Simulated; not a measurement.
PdS (P4₂/m, No. 84)

Calculation: PBE-D3(BJ) (plane waves, PAW).

Run with plane-wave cutoff 520 eV, scalar-relativistic PAW data made under PBE.

Cell: relaxed at this level.

For PdS (P4₂/m, No. 84), the volume per atom comes out as 17.05 Å³/atom, the bulk modulus B0 is 127 GPa and the lattice constant a is 6.429 Å. The lattice parameter c comes out as 6.601 Å and the pressure derivative B′ of the bulk modulus is 5.2.

Note: the run has no spin polarisation, so it can have missed a magnetic state; the bulk modulus comes from volumes at which shape and atoms were relaxed.

Static lattice: no zero-point or thermal effects.
